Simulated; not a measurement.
We consider 1T (CdI2-type) TaS2 (undistorted form, which takes a superstructure on cooling), described by r²SCAN+rVV10 (PAW).

Settings: plane-wave cutoff 560 eV, 18×18×10 k mesh (along the axes of the cell as run), Fermi–Dirac smearing 0.05 eV, scalar-relativistic PAW data made under PBE.

Cell (relaxed at this level):

```cif
data_S2Ta
_chemical_formula_sum 'Ta1 S2'
_space_group_name_H-M_alt 'P 1'
_space_group_IT_number 1
_cell_length_a 3.36577
_cell_length_b 3.36577
_cell_length_c 5.95105
_cell_angle_alpha 90.000
_cell_angle_beta 90.000
_cell_angle_gamma 120.000
loop_
_space_group_symop_operation_xyz
  'x, y, z'
loop_
_atom_site_label
_atom_site_type_symbol
_atom_site_fract_x
_atom_site_fract_y
_atom_site_fract_z
_atom_site_occupancy
Ta1 Ta 0.00000 0.00000 0.00000 1
S1 S 0.33333 0.66667 0.25536 1
S2 S 0.66667 0.33333 0.74464 1
```

Give the computed bulk modulus and pressure derivative B′ of the bulk modulus.


* **bulk modulus**: 36.9 GPa
* **pressure derivative B′ of the bulk modulus**: 11.6

The run finds no gap.

Note: the bulk modulus comes from volumes at which shape and atoms were relaxed.

Spin–orbit coupling is not included; it can open a gap where bands touch, and shift volumes and moduli.

The result took about 15 core-minutes (a rough figure).
